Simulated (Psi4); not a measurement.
**CH7AlSi (SMILES [CH3][AlH][SiH3]) at BHLYP/cc-pVDZ**

Aim: the energy change on altering one bond length of CH7AlSi at BHLYP/cc-pVDZ, from 2 runs. 

The results are computed with Psi4 1.11.

2 further runs of the same task are left out: 2 set aside as unsound or not needed. Runs told in other sessions of the task aren't counted.

## (1) Starting point

The species is CH7AlSi (10 atoms), meant as a singlet with charge 0. SMILES: `[CH3][AlH][SiH3]`. Geometry: relaxed at PBE0-D4/def2-TZVP.

Bond lengths: C1–Al2 1.953 Å, Al2–Si3 2.461 Å, C1–H4 1.096 Å, C1–H5 1.092 Å, C1–H6 1.096 Å, Al2–H7 1.593 Å, Si3–H8 1.494 Å, Si3–H9 1.494 Å, Si3–H10 1.490 Å. Some angles: C1–Al2–Si3 120.6°, C1–Al2–H7 118.9°, Si3–Al2–H7 120.4°, Al2–C1–H4 110.5°, Al2–C1–H5 113.7°, Al2–C1–H6 110.2°, Al2–Si3–H8 110.9°, Al2–Si3–H9 110.7°, Al2–Si3–H10 114.1°, H4–C1–H5 108.0°.

## (2) Energy and gradient at BHLYP/cc-pVDZ

File job.json:

```json
{
 "schema_name": "qcschema_input",
 "schema_version": 1,
 "molecule": {
  "schema_name": "qcschema_molecule",
  "schema_version": 2,
  "symbols": ["C", "Al", "Si", "H", "H", "H", "H", "H", "H", "H"],
  "geometry": [-2.6992848, 1.82774311, -1.49741898, 0.77308696, 0.58487024, -1.36230356, 2.19529484, -2.09249374, 2.1644923, -3.60786512, 1.24589643, -3.26450188, -3.87507239, 1.17937807, 0.06916398, -2.71742617, 3.898505, -1.49363953, 2.67755295, 1.34019377, -3.56723601, 0.63286928, -4.43632105, 2.34515012, 1.89010407, -0.74644182, 4.62699442, 4.88796559, -2.89808398, 1.98496832],
  "molecular_charge": 0,
  "molecular_multiplicity": 1,
  "fix_symmetry": "c1",
  "fix_com": true,
  "fix_orientation": true
 },
 "driver": "gradient",
 "model": {
  "method": "bhhlyp",
  "basis": "cc-pVDZ"
 },
 "keywords": {
  "puream": true,
  "e_convergence": 1e-09,
  "d_convergence": 1e-08,
  "scf_type": "pk",
  "dft_radial_points": 99,
  "dft_spherical_points": 590,
  "scf_properties": ["WIBERG_LOWDIN_INDICES", "MULLIKEN_CHARGES", "QUADRUPOLE"]
 }
}
```

Run with:

```bash
$ psi4 --qcschema job.json -n 1 --memory 2200MB
```

stdout:

```text
[...]
  Running in c1 symmetry.
[...]
  Nuclear repulsion =  127.815678262455862
[...]
  Multiplicity = 1
[...]
  Nalpha       = 20
  Nbeta        = 20
[...]
    Number of basis functions: 85
[...]
   @RKS iter   1:  -574.00905846433739   -6.48524e-01   6.60163e-03 DIIS/ADIIS
[...]
   @RKS iter  10:  -574.18653663418877   -1.25056e-12   3.47082e-09 DIIS
[...]
    Orbital Energies [Eh]
    ---------------------
    Doubly Occupied:
       1A    -67.135470     2A    -56.986425     3A    -10.566515
       4A     -5.594552     5A     -4.430881     6A     -3.857698
       7A     -3.857592     8A     -3.856921     9A     -2.897142
      10A     -2.891294    11A     -2.890676    12A     -0.780747
      13A     -0.604132    14A     -0.462677    15A     -0.457319
      16A     -0.450153    17A     -0.395210    18A     -0.394649
      19A     -0.342439    20A     -0.303956
[...]
  @RKS Final Energy:  -574.18653663418877
   => Energetics <=
    Nuclear Repulsion Energy =            127.8156782624558616
    One-Electron Energy =               -1048.1406804402622583
    Two-Electron Energy =                 370.6427905426371581
    DFT Exchange-Correlation Energy =     -24.5043249990196159
    Empirical Dispersion Energy =           0.0000000000000000
    VV10 Nonlocal Energy =                  0.0000000000000000
    Total Energy =                       -574.1865366341887693
[...]
 Multipole Moments:
 ------------------------------------------------------------------------------------
     Multipole            Electronic (a.u.)      Nuclear  (a.u.)        Total (a.u.)
 ------------------------------------------------------------------------------------
 L = 1.  Multiply by 2.5417464519 to convert [e a0] to [Debye]
 Dipole X            :        -24.7936708           24.4766777           -0.3169931
 Dipole Y            :         11.3636149          -11.1420142            0.2216007
 Dipole Z            :         -4.4995529            4.3093315           -0.1902215
 Magnitude           :                                                    0.4310171
 L = 2.  Multiply by 1.3450342976 to convert [e a0^2] to [Debye ang]
 Quadrupole XX       :       -218.6340109          189.4087236          -29.2252874
 Quadrupole XY       :        123.5939498         -122.4894031            1.1045467
[...]
  Mulliken Charges: (a.u.)
   Center  Symbol    Alpha    Beta     Spin     Total
       1     C     3.13928  3.13928  0.00000 -0.27857
       2    AL     6.28650  6.28650  0.00000  0.42700
       3    SI     6.95672  6.95672  0.00000  0.08655
       4     H     0.47710  0.47710  0.00000  0.04580
       5     H     0.47775  0.47775  0.00000  0.04451
       6     H     0.47709  0.47709  0.00000  0.04582
       7     H     0.56798  0.56798  0.00000 -0.13597
       8     H     0.53968  0.53968  0.00000 -0.07936
       9     H     0.53972  0.53972  0.00000 -0.07944
      10     H     0.53818  0.53818  0.00000 -0.07636
[...]
  -Total Gradient:
     Atom            X                  Y                   Z
    ------   -----------------  -----------------  -----------------
       1        0.000988354380    -0.000458805892     0.000295094780
       2       -0.003175664120     0.000248059031     0.001317945532
       3       -0.000503521555     0.000746246083    -0.001007249068
       4        0.000748989189     0.000353660295     0.001241760764
       5        0.001018024415     0.000406758522    -0.001133268234
       6        0.000153323893    -0.001533214545     0.000011661271
       7        0.000838402496     0.000305295441    -0.000916180720
       8        0.000034031989     0.000025633318     0.000100362785
       9       -0.000024773104    -0.000070048625    -0.000000725937
      10       -0.000080809156    -0.000024260219     0.000093580505
[...]
```

Run time: 25 s. Hardware: 1 thread of Intel Xeon 6975P-C (Granite Rapids), shared host; peak memory 1.6 GiB.

## (3) The distorted shape: the energy at BHLYP/cc-pVDZ

File calc.inp:

```
memory 2200 mb

molecule m {
  C
  Al 1 1.952969
  Si 2 2.461058 1 120.62121
  H 1 1.09562 2 110.45658 3 -123.21111
  H 1 1.091829 4 108.03769 2 -124.98245
  H 1 1.095844 5 107.92987 4 114.42292
  H 2 1.592747 1 118.94698 5 178.70084
  H 3 1.493681 2 110.93412 7 -121.81422
  H 3 1.942 8 106.27615 2 120.42918
  H 3 1.490334 8 107.20481 9 114.36294
  symmetry c1
}

set globals {
  reference rks
  puream true
  e_convergence 1e-09
  d_convergence 1e-08
  scf_type pk
  dft_radial_points 99
  dft_spherical_points 590
}

e, wfn = energy('bhhlyp/cc-pVDZ', return_wfn=True)
oeprop(wfn, 'WIBERG_LOWDIN_INDICES', 'DIPOLE', 'QUADRUPOLE', title='BHHLYP')
```

Run with:

```bash
$ psi4 -i calc.inp -o calc.out -n 1
```

calc.out:

```text
[...]
  Running in c1 symmetry.
[...]
  Nuclear repulsion =  126.361916309566922
[...]
  Multiplicity = 1
[...]
  Nalpha       = 20
  Nbeta        = 20
[...]
    Number of basis functions: 85
[...]
   @RKS iter   1:  -573.96891018281474   -7.19868e-01   6.61114e-03 ADIIS/DIIS
[...]
   @RKS iter  10:  -574.14989962497236   -5.00222e-12   6.06777e-09 DIIS
[...]
    Orbital Energies [Eh]
    ---------------------
    Doubly Occupied:
       1A    -67.163124     2A    -56.992583     3A    -10.569073
       4A     -5.616605     5A     -4.436766     6A     -3.880194
       7A     -3.879549     8A     -3.878847     9A     -2.903002
      10A     -2.897265    11A     -2.896531    12A     -0.783015
      13A     -0.594673    14A     -0.464998    15A     -0.459495
      16A     -0.453307    17A     -0.402939    18A     -0.355536
      19A     -0.343308    20A     -0.306214
[...]
  @RKS Final Energy:  -574.14989962497236
   => Energetics <=
    Nuclear Repulsion Energy =            126.3619163095669222
    One-Electron Energy =               -1044.9498330532437649
    Two-Electron Energy =                 368.8981279054518723
    DFT Exchange-Correlation Energy =     -24.4601107867473750
    Empirical Dispersion Energy =           0.0000000000000000
    VV10 Nonlocal Energy =                  0.0000000000000000
    Total Energy =                       -574.1498996249723632
[...]
 Multipole Moments:
 ------------------------------------------------------------------------------------
     Multipole            Electronic (a.u.)      Nuclear  (a.u.)        Total (a.u.)
 ------------------------------------------------------------------------------------
 L = 1.  Multiply by 2.5417464519 to convert [e a0] to [Debye]
 Dipole X            :          0.5686034           -0.3252024            0.2434010
 Dipole Y            :          1.6156881           -1.2069133            0.4087748
 Dipole Z            :          2.1138283           -2.4546917           -0.3408634
 Magnitude           :                                                    0.5852595
 L = 2.  Multiply by 1.3450342976 to convert [e a0^2] to [Debye ang]
 Quadrupole XX       :        -44.8639077           19.2315871          -25.6323206
 Quadrupole XY       :         -4.9001203            3.9277574           -0.9723629
[...]
```

Run time: 14 s. Hardware: 1 thread of Intel Xeon 6975P-C (Granite Rapids), shared host; peak memory 1.6 GiB.

## (4) Summary of results

At BHLYP/cc-pVDZ:

| quantity | value |
| --- | --- |
| first shape: total energy | -574.18654 Eh |
| first shape: dipole moment | 1.10 D |
| first shape: HOMO energy | -8.27 eV |
| first shape: LUMO energy | -0.89 eV |
| first shape: HOMO–LUMO gap | 7.38 eV |
| first shape: largest force on an atom | 0.177 eV/Å |
| distorted shape: total energy | -574.14990 Eh |
| distorted shape: dipole moment | 1.49 D |
| distorted shape: HOMO energy | -8.33 eV |
| distorted shape: LUMO energy | -1.10 eV |
| distorted shape: HOMO–LUMO gap | 7.23 eV |
| energy change with the Si3–H9 bond stretched from 1.494 to 1.942 Å | 0.997 eV |

With the Si3–H9 bond stretched from 1.494 to 1.942 Å the energy rises by 1.00 eV (96.2 kJ/mol). The first shape isn't relaxed at this level, so the change isn't measured from a minimum. Mulliken charges (first shape) run from -0.28 on C1 to +0.43 on Al2; they depend strongly on the basis.
